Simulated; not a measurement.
A made-up structure of CH$_{2}$NS$_{2}$ (charge -1), singlet:

```csv
atom,x (Å),y (Å),z (Å)
N1,-0.6380,0.4140,0.1896
C2,0.5347,-0.2091,-0.1360
S3,1.4611,-0.7878,1.1622
S4,0.9017,-0.2974,-1.7901
H5,-0.9695,0.2997,1.1329
H6,1.5765,-1.1200,2.4760
```

It is relaxed with PBE-D4/def2-SVPD and then PBE0-D4/def2-TZVPD. Atoms count as bonded within 1.22 times the sum of their covalent radii (H–H: 0.88 Å). The end point is not checked to be a true minimum.

Problem. Does its bonding change? (A judgement: the text doesn't fix the answer.)

Solution. The calculation gives: No: no bond forms or breaks.

Where it ends: The first stage lowers the energy by 2.31 eV in 8 steps. It ends as CH₂NS₂ ([NH][C]([S])[SH]), total charge -1:
```
atom    x (Å)    y (Å)    z (Å)
  N1  -0.6510   0.2854   0.3321
  C2   0.4503  -0.1968  -0.1129
  S3   1.7023  -0.9370   1.0036
  S4   1.0064  -0.2766  -1.7200
  H5  -0.7104   0.1947   1.3430
  H6   1.0689  -0.7702   2.1888
```

Labels in which every atom is bracketed show which atoms are joined, not bond orders.

For scale, one of the runs: PBE0-D4/def2-TZVPD relaxation, 184 basis functions, launched by `dft run in.yaml --threads 2 --pin off --events-out ev --progress --plain --max-ram 4352MiB`. The run took about 41 s on 2 CPU threads of an Arm Neoverse V2 (shared host).
